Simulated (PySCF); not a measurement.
Species: 1-chlorocyclopentene, C₅H₇Cl.
Numbering: `[Cl:1][C:2]1=[CH:3][CH2:4][CH2:5][CH2:6]1` (hydrogens: H7 on C3; H8, H9 on C4; H10, H11 on C5; H12, H13 on C6)

Structure used (GFN2-xTB), in Å, numbered top down from 1:
```
atom  x, y, z in Å
Cl1    2.3804    1.7611   -0.4843
C2     0.9554    0.8437   -0.2041
C3    -0.2351    1.3186    0.1246
C4    -1.2377    0.2105    0.2490
C5    -0.3811   -1.0701    0.2189
C6     0.9776   -0.6481   -0.3641
H7    -0.4968    2.3512    0.2662
H8    -1.9351    0.2466   -0.5924
H9    -1.8233    0.2936    1.1651
H10   -0.8496   -1.8575   -0.3674
H11   -0.2441   -1.4417    1.2341
H12    1.0662   -0.9052   -1.4227
H13    1.8187   -1.1021    0.1595
```

Theory: TDDFT B3LYP/def2-SVPD, vertical, gas phase, core orbitals frozen in the response (PySCF).

Transition dipole moments from the ground state, in atomic units and in the frame of the coordinates above (overall signs are arbitrary), for the states with f of 0.002 or more among the lowest 8:

```
state  E (hartree)      μx      μy      μz
   S1       0.2239   0.087   0.065   0.069
   S2       0.2358  -1.154   0.132   0.297
   S3       0.2367   0.350  -0.063  -0.220
   S7       0.2724   0.465   0.201   0.131
   S8       0.2835  -0.037  -0.106   0.088
```

Task: Work out the oscillator strengths.

Result: f = (2/3) ΔE |μ|² with ΔE in hartree (27.2114 eV).

| state | \|μ\|² (au) | \|μ\| (D) | f |
| --- | --- | --- | --- |
| S1 | 0.017 | 0.33 | 0.002 |
| S2 | 1.438 | 3.05 | 0.226 |
| S3 | 0.175 | 1.06 | 0.028 |
| S7 | 0.274 | 1.33 | 0.050 |
| S8 | 0.021 | 0.36 | 0.004 |

Task: Which bond between heavy atoms lies closest to the direction of the S2 transition dipole?

Result: C2–C3, at 15° from it; next C5–C6 at 24°.

Task: What angle do the transition dipoles of S2 and S7 make?

Result: |cos θ| = |μa·μb| / (|μa| |μb|) = 0.75, so θ ≈ 41° (taken between 0 and 90°, since the signs are arbitrary).

Task: What peak molar absorption coefficient would the strongest computed level give as a lone Gaussian band 0.5 eV wide at half height?

Result: ε(max) = 2.175×10⁸ f / FWHM, with the width in cm⁻¹. S2: 2.175×10⁸ × 0.2260 / 4033 ≈ 12000 L mol⁻¹ cm⁻¹.

One conformer stands for the species.

Time and hardware: the TDDFT B3LYP/def2-SVPD run behind this (13 atoms in its input) needed 35 s of wall time on one thread (processor not recorded).
